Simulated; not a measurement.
# Nudged elastic band run: ClH6PSi

Input:

```yaml
crystal:
  periodic: [false, false, false]
  atoms:
    - { symbol: Si, position_ang: [0.827477, 0.251376, -0.31803] }
    - { symbol: Cl, position_ang: [1.104216, -0.108254, 1.710253] }
    - { symbol: H, position_ang: [2.155629, 0.449274, -0.931103] }
    - { symbol: H, position_ang: [0.008955, 1.465676, -0.479141] }
    - { symbol: H, position_ang: [0.162782, -0.917649, -0.918929] }
    - { symbol: P, position_ang: [-3.054115, -0.435369, 1.31976] }
    - { symbol: H, position_ang: [-3.699571, -1.689663, 1.229173] }
    - { symbol: H, position_ang: [-4.212561, 0.287522, 1.68328] }
    - { symbol: H, position_ang: [-2.582314, -0.615013, 2.636736] }
basis:
  gaussian: { orbitals: def2-SVP }
hamiltonian:
  xc: hf
neb:
  order_check: false
  images: 5
  f_tol: 0.05
  max_iterations: 60
  final_atoms:
    - { symbol: Si, position_ang: [-0.54813426, -0.01114572, -0.50440883] }
    - { symbol: Cl, position_ang: [0.4704286, 0.44427965, 3.79352467] }
    - { symbol: H, position_ang: [0.60584962, -0.89029908, -0.21564896] }
    - { symbol: H, position_ang: [-0.17943203, 1.40317872, -0.27683418] }
    - { symbol: H, position_ang: [-0.96541614, -0.19143625, -1.91380776] }
    - { symbol: P, position_ang: [-2.21338566, -0.53946901, 0.96282918] }
    - { symbol: H, position_ang: [-3.24371856, 0.20877567, 0.35479121] }
    - { symbol: H, position_ang: [-2.56530995, -1.7859642, 0.40286404] }
    - { symbol: H, position_ang: [-0.65038361, 0.04998022, 3.32868961] }
  initial_path:
    images:
      - { positions_ang: [[0.827477, 0.251376, -0.31803], [1.104216, -0.108254, 1.710253], [2.155629, 0.449274, -0.931103], [0.008955, 1.465676, -0.479141], [0.162782, -0.917649, -0.918929], [-3.054115, -0.435369, 1.31976], [-3.699571, -1.689663, 1.229173], [-4.212561, 0.287522, 1.68328], [-2.582314, -0.615013, 2.636736]] }
      - { positions_ang: [[0.54760081, 0.18727039, -0.21308668], [0.7328914, -0.04369499, 1.96572155], [1.89086182, 0.34699232, -0.78461529], [-0.2525396, 1.3766283, -0.48636228], [-0.09890006, -1.0048327, -0.77117755], [-2.82275072, -0.3182377, 1.14071716], [-3.48926952, -1.46818109, 0.81610743], [-3.60202746, 0.0254538, 1.83569922], [-2.19536867, -0.41349833, 2.42899543]] }
      - { positions_ang: [[0.26772461, 0.12316478, -0.10814336], [0.36156679, 0.02086402, 2.22119011], [1.62609465, 0.24471065, -0.63812758], [-0.5140342, 1.2875806, -0.49358356], [-0.36058213, -1.09201641, -0.6234261], [-2.59138644, -0.20110641, 0.96167433], [-3.27896804, -1.24669917, 0.40304186], [-2.99149391, -0.2366144, 1.98811843], [-1.80842334, -0.21198366, 2.22125486]] }
      - { positions_ang: [[-0.01215158, 0.05905917, -0.00320005], [-0.00975781, 0.08542303, 2.47665866], [1.36132747, 0.14242897, -0.49163987], [-0.77552879, 1.1985329, -0.50080484], [-0.62226419, -1.17920011, -0.47567464], [-2.36002215, -0.08397511, 0.78263149], [-3.06866656, -1.02521726, -0.01002371], [-2.38096037, -0.4986826, 2.14053765], [-1.42147801, -0.010469, 2.0135143]] }
      - { positions_ang: [[-0.19081247, 0.03565754, -0.17026964], [0.15030432, 0.2050419, 2.915614], [1.10950152, -0.20181371, -0.3996429], [-0.57682987, 1.26674817, -0.42614795], [-0.73664818, -0.84994549, -0.95505235], [-2.31114332, -0.23580641, 0.84269739], [-3.12701723, -0.61388628, 0.11158127], [-2.44241023, -0.92777646, 1.56131311], [-1.16444654, 0.00968074, 2.45190607]] }
      - { positions_ang: [[-0.36947336, 0.01225591, -0.33733923], [0.31036646, 0.32466078, 3.35456933], [0.85767557, -0.5460564, -0.30764593], [-0.37813095, 1.33496345, -0.35149107], [-0.85103216, -0.52069087, -1.43443005], [-2.26226449, -0.38763771, 0.90276328], [-3.1853679, -0.20255531, 0.23318624], [-2.50386009, -1.35687033, 0.98208858], [-0.90741508, 0.02983048, 2.89029784]] }
      - { positions_ang: [[-0.54813426, -0.01114572, -0.50440883], [0.4704286, 0.44427965, 3.79352467], [0.60584962, -0.89029908, -0.21564896], [-0.17943203, 1.40317872, -0.27683418], [-0.96541614, -0.19143625, -1.91380776], [-2.21338566, -0.53946901, 0.96282918], [-3.24371856, 0.20877567, 0.35479121], [-2.56530995, -1.7859642, 0.40286404], [-0.65038361, 0.04998022, 3.32868961]] }
```

Command:

```bash
$ dft run input.yaml --threads 1 --pin off --max-ram 2048MiB --backend cpu --events-out ev --progress --plain --runs-dir out
```

Output, in part (warnings, iteration lines, the closing report on the highest movable image, with atoms numbered from 0):

```
NEB end point (image 0): max|allowed force component| = 2.762e-2 eV/Å (the criterion of neb.relax_end_points is 1.000e-2)
NEB end point (image 6): max|allowed force component| = 2.083e-2 eV/Å (the criterion of neb.relax_end_points is 1.000e-2)
NEB iter   1: max|band force component| = 2.490e1 eV/Å  barrier→ = 9.9430 eV  barrier← = 9.0976 eV  Δτ_max = 0.2000 Å  (179 SCF iters)
NEB iter   2: max|band force component| = 8.177e0 eV/Å  barrier→ = 5.2406 eV  barrier← = 4.3951 eV  Δτ_max = 0.2000 Å  (129 SCF iters)
NEB iter   3: max|band force component| = 3.446e0 eV/Å  barrier→ = 4.4262 eV  barrier← = 3.5807 eV  Δτ_max = 0.2000 Å  (128 SCF iters)
NEB iter   4: max|band force component| = 2.295e0 eV/Å  barrier→ = 3.7402 eV  barrier← = 2.8947 eV  Δτ_max = 0.2000 Å  (125 SCF iters)
NEB iter   5: max|band force component| = 1.029e0 eV/Å  barrier→ = 2.9066 eV  barrier← = 2.0612 eV  Δτ_max = 0.1992 Å  (115 SCF iters)
NEB iter   6: max|band force component| = 1.447e0 eV/Å  barrier→ = 2.6798 eV  barrier← = 1.8343 eV  Δτ_max = 0.1000 Å  (115 SCF iters)
NEB iter   7: max|band force component| = 9.492e-1 eV/Å  barrier→ = 2.4096 eV  barrier← = 1.5642 eV  Δτ_max = 0.1003 Å  (102 SCF iters)
NEB iter   8: max|band force component| = 1.245e0 eV/Å  barrier→ = 2.2257 eV  barrier← = 1.3803 eV  Δτ_max = 0.0502 Å  (106 SCF iters)
NEB iter   9: max|band force component| = 8.684e-1 eV/Å  barrier→ = 2.1101 eV  barrier← = 1.2647 eV  CI = image 3  Δτ_max = 0.1010 Å  (107 SCF iters)
NEB iter  10: max|band force component| = 7.597e-1 eV/Å  barrier→ = 2.0841 eV  barrier← = 1.2386 eV  CI = image 3  Δτ_max = 0.2000 Å  (103 SCF iters)
NEB iter  11: max|band force component| = 8.765e-1 eV/Å  barrier→ = 2.1469 eV  barrier← = 1.3014 eV  CI = image 3  Δτ_max = 0.2000 Å  (108 SCF iters)
NEB iter  12: max|band force component| = 1.037e0 eV/Å  barrier→ = 2.2032 eV  barrier← = 1.3577 eV  CI = image 3  Δτ_max = 0.2000 Å  (112 SCF iters)
NEB iter  13: max|band force component| = 1.409e0 eV/Å  barrier→ = 2.5897 eV  barrier← = 1.7442 eV  CI = image 3  Δτ_max = 0.2000 Å  (117 SCF iters)
NEB iter  14: max|band force component| = 1.858e0 eV/Å  barrier→ = 3.1022 eV  barrier← = 2.2567 eV  CI = image 3  Δτ_max = 0.2000 Å  (115 SCF iters)
NEB iter  15: max|band force component| = 1.741e0 eV/Å  barrier→ = 3.6165 eV  barrier← = 2.7710 eV  CI = image 3  Δτ_max = 0.2000 Å  (117 SCF iters)
NEB iter  16: max|band force component| = 1.410e0 eV/Å  barrier→ = 3.9430 eV  barrier← = 3.0975 eV  CI = image 3  Δτ_max = 0.1964 Å  (108 SCF iters)
NEB iter  17: max|band force component| = 8.498e-1 eV/Å  barrier→ = 3.8198 eV  barrier← = 2.9743 eV  CI = image 3  Δτ_max = 0.2000 Å  (109 SCF iters)
NEB iter  18: max|band force component| = 5.786e-1 eV/Å  barrier→ = 3.8485 eV  barrier← = 3.0030 eV  CI = image 3  Δτ_max = 0.1951 Å  (112 SCF iters)
NEB iter  19: max|band force component| = 4.822e-1 eV/Å  barrier→ = 3.7985 eV  barrier← = 2.9530 eV  CI = image 3  Δτ_max = 0.1931 Å  (106 SCF iters)
NEB iter  20: max|band force component| = 5.134e-1 eV/Å  barrier→ = 3.7473 eV  barrier← = 2.9019 eV  CI = image 3  Δτ_max = 0.1001 Å  (112 SCF iters)
NEB iter  21: max|band force component| = 4.027e-1 eV/Å  barrier→ = 3.7284 eV  barrier← = 2.8829 eV  CI = image 3  Δτ_max = 0.1006 Å  (107 SCF iters)
NEB iter  22: max|band force component| = 2.448e-1 eV/Å  barrier→ = 3.7107 eV  barrier← = 2.8652 eV  CI = image 3  Δτ_max = 0.1003 Å  (110 SCF iters)
NEB iter  23: max|band force component| = 1.067e-1 eV/Å  barrier→ = 3.7027 eV  barrier← = 2.8572 eV  CI = image 3  Δτ_max = 0.1992 Å  (107 SCF iters)
NEB iter  24: max|band force component| = 1.799e-1 eV/Å  barrier→ = 3.6967 eV  barrier← = 2.8513 eV  CI = image 3  Δτ_max = 0.0613 Å  (100 SCF iters)
NEB iter  25: max|band force component| = 8.866e-2 eV/Å  barrier→ = 3.6947 eV  barrier← = 2.8492 eV  CI = image 3  Δτ_max = 0.0331 Å  (104 SCF iters)
NEB iter  26: max|band force component| = 4.334e-2 eV/Å  barrier→ = 3.6937 eV  barrier← = 2.8482 eV  CI = image 3  Δτ_max = 0.0117 Å  (209 SCF iters)
NEB iter  27: max|band force component| = 4.820e-2 eV/Å  barrier→ = 3.6932 eV  barrier← = 2.8477 eV  CI = image 3  Δτ_max = 0.0000 Å  (53 SCF iters)
Total energy: -29720.62154503 eV, -1092.2126964189 hartree
Atom 0 at    -0.206765     0.056654    -0.101872 Å, force    -0.011843     0.004928     0.014096 eV/Å
Atom 1 at     0.317180    -0.923603     2.380259 Å, force    -0.037783     0.012598    -0.028245 eV/Å
Atom 2 at     0.633490     1.174844     0.315444 Å, force    -0.002777     0.004371    -0.009017 eV/Å
Atom 3 at    -1.021237     0.477260    -1.269486 Å, force     0.004774    -0.000244    -0.000906 eV/Å
Atom 4 at     0.344475    -1.253481    -0.438862 Å, force    -0.002791    -0.006945    -0.005426 eV/Å
Atom 5 at    -2.491344     0.373930     0.987011 Å, force     0.049662    -0.017476     0.003570 eV/Å
Atom 6 at    -3.084868    -0.735421     0.351542 Å, force     0.002904     0.001680    -0.000371 eV/Å
Atom 7 at    -2.674985    -0.059536     2.312437 Å, force    -0.002539    -0.007895    -0.003583 eV/Å
Atom 8 at    -1.105447    -0.422748     1.395525 Å, force     0.000393     0.008983     0.029882 eV/Å
Dipole moment:    -0.580799     0.241408    -0.699537 e Å
```

The forces met the threshold. The band force fell under the threshold earlier too, but the program's further tests of the path sent the band on. Neighbouring images differ by up to 3.5 eV, so the band resolves the path poorly. A vibrational analysis at the climbing image gives one clearly imaginary mode, 1205i cm⁻¹: a first-order saddle point. The orbitals stay closed-shell, which can raise the energy where a bond breaks towards radicals; this wasn't checked here.

Final band (atoms are numbered from 1 in the order of the input):

```csv
image,path coordinate (Å),energy (kcal/mol),Si1–Cl2 (Å),P6–H9 (Å),Si1–P6 (Å)
0,0.00,0.0,2.08,1.41,4.27
1,2.34,0.4,2.08,1.41,5.01
2,4.69,4.7,2.08,1.40,3.94
3,7.03,85.2,2.72,1.65,2.55
4,9.70,21.4,3.97,3.81,2.28
5,12.39,20.4,4.46,3.14,2.28
6,15.07,19.5,4.44,2.90,2.28
```

The run took 2.6 min on 1 thread of Arm Neoverse V2 (shared host), peak memory 0.15 GiB.
